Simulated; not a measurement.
## hcp Re

Computed with PBE (PAW).

Settings: plane-wave cutoff 500 eV, 5×5×5 k mesh, Fermi–Dirac smearing 0.1 eV, cell of 36 sites, scalar-relativistic PAW data made under PBE.

Cell: relaxed at this level.

For hcp Re, the vacancy formation energy is 3.49 eV and the vacancy formation energy before relaxation is 3.58 eV.

Note: energies are extrapolated to zero smearing, and mesh and cell size move such values by some hundredths of an eV or more.

Spin–orbit coupling is not included.

Static lattice: no zero-point or thermal effects.

The program is a first-principles code.
